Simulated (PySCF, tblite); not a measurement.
# H₂S: protonation, NMR shifts, part 2 of 2

tblite 0.8.0 and PySCF 2.14.0. Atoms count from 0. The steps go on from the part before.

## (13) Single point (H₃S+): wB97X-D3(BJ)/def2-TZVP in N,N-dimethylformamide

Geometry: PBE0-D3(BJ)/def2-SVP.

Job settings and geometry (Å):

```
{"job": {"kind": "sp", "xc": "wB97X", "basis": "def2-TZVP", "d3": "d3bj", "grid": 2, "solvent": "N,N-dimethylformamide"}, "charge": 1, "multiplicity": 1}
S      0.006420     0.503710     0.517645
H     -0.989779    -0.085253    -0.204441
H      1.018679    -0.072848    -0.192014
H      0.003750     1.660400    -0.205374
```

The log of the run:

```text
final grid: 27864 points
cycle   1  E = -399.8206430211  dE = -5.198e-04  |g| = 1.055e-02  |ddm| = 4.901e-02
cycle   2  E = -399.8206814514  dE = -3.843e-05  |g| = 3.741e-03  |ddm| = 1.882e-02
cycle   3  E = -399.8206855863  dE = -4.135e-06  |g| = 1.204e-03  |ddm| = 4.423e-03
cycle   4  E = -399.8206863482  dE = -7.619e-07  |g| = 2.796e-04  |ddm| = 3.066e-03
cycle   5  E = -399.8206863958  dE = -4.759e-08  |g| = 4.122e-05  |ddm| = 8.392e-04
cycle   6  E = -399.8206863972  dE = -1.423e-09  |g| = 3.729e-06  |ddm| = 1.507e-04
converged SCF energy = -399.8206863972
```

Wall time 0.44 s (1 thread of Arm Neoverse V1, shared host).

## (14) Protonation: wB97X-D3(BJ)/def2-TZVP

This step combines the energies above: geometries from PBE0-D3(BJ)/def2-SVP, zero-point and thermal terms from PBE0-D3(BJ)/def2-SVP.

Job settings and geometry (Å):

```
{"job": {"kind": "pa", "geom": {"xc": "PBE0", "basis": "def2-SVP", "d3": "d3bj", "grid": 1}, "hess": 1, "level": {"xc": "wB97X", "basis": "def2-TZVP", "d3": "d3bj", "solvents": ["N,N-dimethylformamide"]}}, "charge": 0, "multiplicity": 1}
S      0.010811     0.622283    -0.004558
H     -0.965267    -0.308973    -0.020294
H      0.977533    -0.318798     0.000051
```

Output (the driver's rows laid out field by field):

```text
protonation site by site, wB97X-D3(BJ)/def2-TZVP // PBE0-D3(BJ)/def2-SVP

row 1
  formula                 H3S
  charge                  1
  multiplicity            1
  smiles                  [SH3+]
  kept                    yes
  pieces                  1
  point_group             C3v
  atom                    0
  element                 S
  electronic              740.61
  enthalpy                718.69
  free_energy             687.28
  solution                N,N-dimethylformamide 989.45
  share_gas               1.0
  share_solution          N,N-dimethylformamide 1.0
```

It took 8.3 s on 1 thread of Arm Neoverse V1, shared host.

Energy given off on adding a proton (kJ/mol, gas phase, 298 K for the thermal columns):

| site | product | electronic | enthalpy | free energy |
| --- | --- | --- | --- | --- |
| S0 | [SH3+] | 740.6 | 718.7 | 687.3 |

Free energies in a continuum (kJ/mol, same sign; the bare proton is left unsolvated, so these are no solution acidities or basicities): N,N-dimethylformamide: S0 989.5.

## (15) NMR shifts: GIAO PBE0/pcSseg-1

Job settings and geometry (Å):

```
{"job": {"kind": "nmr", "xc": "PBE0", "basis": "pcSseg-1", "pop": false}, "charge": 0, "multiplicity": 1}
S      0.010811     0.622283    -0.004558
H     -0.965267    -0.308973    -0.020294
H      0.977533    -0.318798     0.000051
```

Method: GIAO PBE0/pcSseg-1 NMR shielding, non-relativistic, gas phase.

The log of the run:

```text
coarse grid: 2864 points
cycle   1  E = -399.2101510214  dE = -8.771e-02  |g| = 1.681e-01  |ddm| = 1.334e+00
cycle   2  E = -399.2137048628  dE = -3.554e-03  |g| = 1.561e-01  |ddm| = 4.282e-01
cycle   3  E = -399.2207012367  dE = -6.996e-03  |g| = 1.140e-02  |ddm| = 1.970e-01
cycle   4  E = -399.2207137240  dE = -1.249e-05  |g| = 1.212e-03  |ddm| = 6.410e-03
cycle   5  E = -399.2207140071  dE = -2.831e-07  |g| = 4.022e-04  |ddm| = 1.379e-03
final grid: 22496 points
cycle   6  E = -399.2285032475  dE = -4.849e-06  |g| = 2.619e-03  |ddm| = 1.014e-02
cycle   7  E = -399.2285035796  dE = -3.321e-07  |g| = 2.289e-03  |ddm| = 5.522e-03
cycle   8  E = -399.2285047161  dE = -1.137e-06  |g| = 3.738e-05  |ddm| = 2.628e-03
cycle   9  E = -399.2285047165  dE = -3.790e-10  |g| = 1.540e-05  |ddm| = 5.485e-05
converged SCF energy = -399.2285047165

GIAO shielding tensors (ppm)
atom      isotropic    diamagn.    paramagn.     s11        s22        s33       span
  0 S      710.783    1055.500    -344.716    575.846    659.953    896.552    320.706
  1 H       30.332      29.379       0.954     23.702     26.343     40.951     17.249
  2 H       30.332      29.374       0.959     23.702     26.343     40.951     17.249
```

Run time: 0.37 s. Hardware: 1 thread of Arm Neoverse V1, shared host.

The references, computed at this level on geometries of the same kind, shield at (ppm): ¹H TMS 31.27, ³³S CS2 496. Their shielding less the atom's gives the shift. The references are single molecules in the gas phase. Atoms listed in one row are averaged.

```csv
atoms,environment,σ (ppm),δ (ppm)
"H1, H2",hydrogen on a sulfur,30.33,0.93
S0,sulfur bonded to 2 H,711,-215
```

## (16) NMR shifts (H3S+): GIAO PBE0/pcSseg-1

Job settings and geometry (Å):

```
{"job": {"kind": "nmr", "xc": "PBE0", "basis": "pcSseg-1", "pop": false}, "charge": 1, "multiplicity": 1}
S      0.006420     0.503710     0.517645
H     -0.989779    -0.085253    -0.204441
H      1.018679    -0.072848    -0.192014
H      0.003750     1.660400    -0.205374
```

With the program's defaults for keys left out, this is: GIAO PBE0/pcSseg-1 NMR shielding, non-relativistic, gas phase.

The log of the run:

```text
coarse grid: 3488 points
cycle   1  E = -399.4824061007  dE =  2.773e-01  |g| = 1.964e-01  |ddm| = 1.523e+00
cycle   2  E = -399.4942688461  dE = -1.186e-02  |g| = 1.083e-01  |ddm| = 4.110e-01
cycle   3  E = -399.4968180126  dE = -2.549e-03  |g| = 1.469e-02  |ddm| = 1.260e-01
cycle   4  E = -399.4968519185  dE = -3.391e-05  |g| = 5.003e-03  |ddm| = 1.573e-02
cycle   5  E = -399.4968587871  dE = -6.869e-06  |g| = 4.404e-04  |ddm| = 5.002e-03
final grid: 27864 points
cycle   6  E = -399.5047519993  dE = -6.609e-06  |g| = 3.401e-03  |ddm| = 1.202e-02
cycle   7  E = -399.5047526580  dE = -6.587e-07  |g| = 2.926e-03  |ddm| = 6.237e-03
cycle   8  E = -399.5047544676  dE = -1.810e-06  |g| = 5.213e-05  |ddm| = 2.910e-03
cycle   9  E = -399.5047544684  dE = -7.288e-10  |g| = 1.535e-05  |ddm| = 6.046e-05
converged SCF energy = -399.5047544684

GIAO shielding tensors (ppm)
atom      isotropic    diamagn.    paramagn.     s11        s22        s33       span
  0 S      627.016    1053.580    -426.564    561.975    659.535    659.537     97.562
  1 H       25.263      25.763      -0.500     19.824     20.197     35.769     15.945
  2 H       25.263      25.739      -0.475     19.824     20.197     35.769     15.945
  3 H       25.263      24.910       0.353     19.824     20.197     35.769     15.945
```

Run time: 0.48 s. Hardware: 1 thread of Arm Neoverse V1, shared host.

Shifts follow as δ = σ(reference) − σ, with reference shieldings (ppm) from runs at the same level and on the same kind of geometry: ¹H TMS 31.27, ³³S CS2 496. The references are single molecules in the gas phase. Atoms listed in one row are averaged.

| atoms | environment | σ (ppm) | δ (ppm) |
| --- | --- | --- | --- |
| H1, H2, H3 | hydrogen on a sulfur | 25.26 | 6.00 |
| S0 | sulfur bonded to 3 H | 627 | -131 |

## (17) Spectra of the species

Job settings and geometry (Å):

```
{"job": {"kind": "pa", "geom": {"xc": "PBE0", "basis": "def2-SVP", "d3": "d3bj", "grid": 1}, "hess": 1, "level": {"xc": "wB97X", "basis": "def2-TZVP", "d3": "d3bj", "solvents": ["N,N-dimethylformamide"]}, "spectra": true}, "charge": 0, "multiplicity": 1}
S      0.010811     0.622283    -0.004558
H     -0.965267    -0.308973    -0.020294
H      0.977533    -0.318798     0.000051
```

The log of the run:

```text
nmr S +0: GIAO PBE0/pcSseg-1 NMR shielding, non-relativistic, gas phase
nmr [SH3+] +1: GIAO PBE0/pcSseg-1 NMR shielding, non-relativistic, gas phase
```

It took 0.92 s on 1 thread of Arm Neoverse V1, shared host.

This step only lists the spectra that were run on the species above.

## (18) Single point (H₂S): HF/aug-cc-pVTZ

Geometry: PBE0-D3(BJ)/def2-SVP.

Job settings and geometry (Å):

```
{"job": {"kind": "sp", "xc": "HF", "basis": "aug-cc-pVTZ", "grid": 2}, "charge": 0, "multiplicity": 1}
S      0.010811     0.622283    -0.004558
H     -0.965267    -0.308973    -0.020294
H      0.977533    -0.318798     0.000051
```

The log of the run:

```text
final grid: 22496 points
cycle   1  E = -398.6948400355  dE = -1.665e-01  |g| = 1.981e-01  |ddm| = 2.483e+00
cycle   2  E = -398.7114680273  dE = -1.663e-02  |g| = 6.773e-02  |ddm| = 4.155e-01
cycle   3  E = -398.7131649372  dE = -1.697e-03  |g| = 2.027e-02  |ddm| = 9.841e-02
cycle   4  E = -398.7134803956  dE = -3.155e-04  |g| = 5.375e-03  |ddm| = 3.858e-02
cycle   5  E = -398.7135031046  dE = -2.271e-05  |g| = 1.149e-03  |ddm| = 1.174e-02
cycle   6  E = -398.7135041824  dE = -1.078e-06  |g| = 2.725e-04  |ddm| = 3.057e-03
cycle   7  E = -398.7135042472  dE = -6.477e-08  |g| = 4.232e-05  |ddm| = 1.068e-03
cycle   8  E = -398.7135042488  dE = -1.603e-09  |g| = 9.847e-06  |ddm| = 1.228e-04
converged SCF energy = -398.7135042488
```

Run time: 0.19 s. Hardware: 1 thread of Arm Neoverse V1, shared host.

## (19) Single point (H3S+): HF/aug-cc-pVTZ

Geometry: PBE0-D3(BJ)/def2-SVP.

Job settings and geometry (Å):

```
{"job": {"kind": "sp", "xc": "HF", "basis": "aug-cc-pVTZ", "grid": 2}, "charge": 1, "multiplicity": 1}
S      0.006420     0.503710     0.517645
H     -0.989779    -0.085253    -0.204441
H      1.018679    -0.072848    -0.192014
H      0.003750     1.660400    -0.205374
```

The log of the run:

```text
final grid: 27864 points
cycle   1  E = -398.9469428855  dE =  2.339e-01  |g| = 3.203e-01  |ddm| = 3.003e+00
cycle   2  E = -398.9902793953  dE = -4.334e-02  |g| = 9.321e-02  |ddm| = 6.856e-01
cycle   3  E = -398.9930863684  dE = -2.807e-03  |g| = 2.636e-02  |ddm| = 1.740e-01
cycle   4  E = -398.9935451549  dE = -4.588e-04  |g| = 6.938e-03  |ddm| = 6.168e-02
cycle   5  E = -398.9935818628  dE = -3.671e-05  |g| = 1.618e-03  |ddm| = 1.615e-02
cycle   6  E = -398.9935835303  dE = -1.668e-06  |g| = 2.320e-04  |ddm| = 5.405e-03
cycle   7  E = -398.9935835660  dE = -3.569e-08  |g| = 3.778e-05  |ddm| = 1.078e-03
cycle   8  E = -398.9935835668  dE = -7.337e-10  |g| = 6.524e-06  |ddm| = 1.067e-04
converged SCF energy = -398.9935835668
```

It took 0.26 s on 1 thread of Arm Neoverse V1, shared host.

## (20) Protonation: HF/aug-cc-pVTZ

This step combines the energies above: geometries from PBE0-D3(BJ)/def2-SVP, zero-point and thermal terms from PBE0-D3(BJ)/def2-SVP.

Job settings and geometry (Å):

```
{"job": {"kind": "pa", "geom": {"xc": "PBE0", "basis": "def2-SVP", "d3": "d3bj", "grid": 1}, "hess": 1, "level": {"xc": "HF", "basis": "aug-cc-pVTZ"}}, "charge": 0, "multiplicity": 1}
S      0.010811     0.622283    -0.004558
H     -0.965267    -0.308973    -0.020294
H      0.977533    -0.318798     0.000051
```

Output (the driver's rows laid out field by field):

```text
protonation site by site, HF/aug-cc-pVTZ // PBE0-D3(BJ)/def2-SVP

row 1
  formula                 H3S
  charge                  1
  multiplicity            1
  smiles                  [SH3+]
  kept                    yes
  pieces                  1
  point_group             C3v
  atom                    0
  element                 S
  electronic              735.35
  enthalpy                713.43
  free_energy             682.02
  share_gas               1.0
```

Run time: 0.52 s. Hardware: 1 thread of Arm Neoverse V1, shared host.

Energy given off on adding a proton (kJ/mol, gas phase, 298 K for the thermal columns):

```csv
site,product,electronic,enthalpy,free energy
S0,[SH3+],735.4,713.4,682.0
```

## (21) Single point (H₂S): M06/aug-cc-pVDZ

Geometry: PBE0-D3(BJ)/def2-SVP.

Job settings and geometry (Å):

```
{"job": {"kind": "sp", "xc": "M06", "basis": "aug-cc-pVDZ", "grid": 2}, "charge": 0, "multiplicity": 1}
S      0.010811     0.622283    -0.004558
H     -0.965267    -0.308973    -0.020294
H      0.977533    -0.318798     0.000051
```

The log of the run:

```text
coarse grid: 11264 points
cycle   1  E = -399.3640735443  dE = -6.700e-02  |g| = 1.791e-01  |ddm| = 2.629e+00
cycle   2  E = -399.3644000467  dE = -3.265e-04  |g| = 1.928e-01  |ddm| = 7.941e-01
cycle   3  E = -399.3765480119  dE = -1.215e-02  |g| = 4.712e-03  |ddm| = 4.336e-01
cycle   4  E = -399.3765547805  dE = -6.769e-06  |g| = 7.932e-04  |ddm| = 1.820e-02
final grid: 22496 points
cycle   5  E = -399.3771678611  dE = -3.962e-06  |g| = 1.428e-03  |ddm| = 2.755e-02
cycle   6  E = -399.3771678822  dE = -2.114e-08  |g| = 1.431e-03  |ddm| = 6.802e-03
cycle   7  E = -399.3771685196  dE = -6.374e-07  |g| = 5.653e-05  |ddm| = 3.641e-03
cycle   8  E = -399.3771685206  dE = -9.330e-10  |g| = 1.962e-05  |ddm| = 1.203e-04
converged SCF energy = -399.3771685206
```

Run time: 0.49 s. Hardware: 1 thread of Arm Neoverse V1, shared host.

## (22) Single point (H3S+): M06/aug-cc-pVDZ

Geometry: PBE0-D3(BJ)/def2-SVP.

Job settings and geometry (Å):

```
{"job": {"kind": "sp", "xc": "M06", "basis": "aug-cc-pVDZ", "grid": 2}, "charge": 1, "multiplicity": 1}
S      0.006420     0.503710     0.517645
H     -0.989779    -0.085253    -0.204441
H      1.018679    -0.072848    -0.192014
H      0.003750     1.660400    -0.205374
```

The log of the run:

```text
coarse grid: 13736 points
cycle   1  E = -399.6366624835  dE =  3.003e-01  |g| = 1.691e-01  |ddm| = 3.081e+00
cycle   2  E = -399.6484755584  dE = -1.181e-02  |g| = 7.859e-02  |ddm| = 9.314e-01
cycle   3  E = -399.6503835661  dE = -1.908e-03  |g| = 9.229e-03  |ddm| = 3.091e-01
cycle   4  E = -399.6504092023  dE = -2.564e-05  |g| = 6.748e-04  |ddm| = 4.396e-02
cycle   5  E = -399.6504093333  dE = -1.310e-07  |g| = 5.120e-04  |ddm| = 6.098e-03
final grid: 27864 points
cycle   6  E = -399.6503128387  dE = -7.511e-06  |g| = 1.025e-03  |ddm| = 3.120e-02
cycle   7  E = -399.6503129576  dE = -1.188e-07  |g| = 9.259e-04  |ddm| = 4.440e-03
cycle   8  E = -399.6503132346  dE = -2.771e-07  |g| = 4.683e-05  |ddm| = 2.299e-03
cycle   9  E = -399.6503132352  dE = -5.823e-10  |g| = 1.887e-05  |ddm| = 2.068e-04
converged SCF energy = -399.6503132352
```

Wall time 0.71 s (1 thread of Arm Neoverse V1, shared host).

## (23) Protonation: M06/aug-cc-pVDZ

This step combines the energies above: geometries from PBE0-D3(BJ)/def2-SVP, zero-point and thermal terms from PBE0-D3(BJ)/def2-SVP.

Job settings and geometry (Å):

```
{"job": {"kind": "pa", "geom": {"xc": "PBE0", "basis": "def2-SVP", "d3": "d3bj", "grid": 1}, "hess": 1, "level": {"xc": "M06", "basis": "aug-cc-pVDZ", "grid": 2}}, "charge": 0, "multiplicity": 1}
S      0.010811     0.622283    -0.004558
H     -0.965267    -0.308973    -0.020294
H      0.977533    -0.318798     0.000051
```

Output (the driver's rows laid out field by field):

```text
protonation site by site, M06/aug-cc-pVDZ // PBE0-D3(BJ)/def2-SVP

row 1
  formula                 H3S
  charge                  1
  multiplicity            1
  smiles                  [SH3+]
  kept                    yes
  pieces                  1
  point_group             C3v
  atom                    0
  element                 S
  electronic              717.14
  enthalpy                695.22
  free_energy             663.81
  share_gas               1.0
```

Run time: 1.3 s. Hardware: 1 thread of Arm Neoverse V1, shared host.

Energy given off on adding a proton (kJ/mol, gas phase, 298 K for the thermal columns):

```csv
site,product,electronic,enthalpy,free energy
S0,[SH3+],717.1,695.2,663.8
```

## (24) Results

What follows sums up all 2 parts.

```
                                                              quantity                       value
                             strongest single infrared mode (GFN2-xTB)       2481 cm⁻¹, 126 km/mol
                                          zero-point energy (GFN2-xTB)                8.7 kcal/mol
                                                           point group                         C2v
                                  rotational constants (main isotopes)  304.10, 265.67, 141.80 GHz
                                 surface potential, least and greatest          -0.89 V and 1.45 V
                    proton affinity (−ΔH), S0 (wB97X-D3(BJ)/def2-TZVP)                718.7 kJ/mol
¹H shifts against TMS (PBE0/pcSseg-1, means over atoms taken as alike)                    0.93 ppm
                                ³³S shifts against CS2 (PBE0/pcSseg-1)                    -215 ppm
                            proton affinity (−ΔH), S0 (HF/aug-cc-pVTZ)                713.4 kJ/mol
                           proton affinity (−ΔH), S0 (M06/aug-cc-pVDZ)                695.2 kJ/mol
```

**Reading.** No mode is imaginary among the 3: a minimum at this level. The strongest single mode, at 2481 cm⁻¹, moves mainly H1 and H2. GFN2-xTB is a fitted tight-binding method: band positions and strengths are rough. Its intensities can rank the bands wrongly. The optimisation took 3 steps and gained 0.014 eV; among the close pairs (by a distance rule), S0–H1 changed most, from 1.327 to 1.349 Å (PBE0/def2-SVP). The proton affinity (−ΔH) at S0 is 718.7 kJ/mol at wB97X-D3(BJ)/def2-TZVP; zero-point and thermal terms move it by -21.9 kJ/mol from the electronic value. At PBE0/pcSseg-1: The widest tensor belongs to S0: span 321 ppm, with a paramagnetic part of -345 ppm.
